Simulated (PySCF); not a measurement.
Consider `c1cn[nH]n1` (C2H3N3). Numbering: `[cH:1]1[cH:2][n:3][nH:4][n:5]1`

Computed at ωB97X-D3(BJ)/ma-def2-TZVP // PBE0-D3(BJ)/ma-def2-SVP with PySCF (density fitting, grid level 2). The prefix ma- adds one diffuse s and one diffuse p function on all atoms but H. ωB97X-D3(BJ) is ωB97X-V with D3(BJ) in place of VV10. Zero-point and thermal terms (298.15 K, 1 bar) come from unscaled PBE0-D3(BJ)/ma-def2-SVP harmonic frequencies, with soft modes damped to free rotors in the entropy.

(1) Rank these of its positions by gas-phase deprotonation enthalpy, most acidic first.
A. N4 (pyrrole-type nitrogen)
B. C1 (aromatic carbon)

(2) For N4 (pyrrole-type nitrogen), what are ΔE (electronic) and ΔG(298 K) of the loss of the proton?

(3) Of those listed, which site of deprotonation is favoured in toluene (IEF-PCM), and by how much?

## Answers

(1) A (1459 kJ/mol), B (1652 kJ/mol).

(2) ΔE = 1492 and ΔG = 1427 kJ/mol, beside ΔH = 1459 kJ/mol. The product is `c1cn[n-]n1`.

(3) N4 (pyrrole-type nitrogen), by 183 kJ/mol over C1 (aromatic carbon); the gas phase favours the same one.

The PySCF run behind this (8 atoms in its input) needed 11 min of wall time on one thread of Arm Neoverse V1, with a peak memory of 0.64 GiB. The host was shared, so the time is rough.
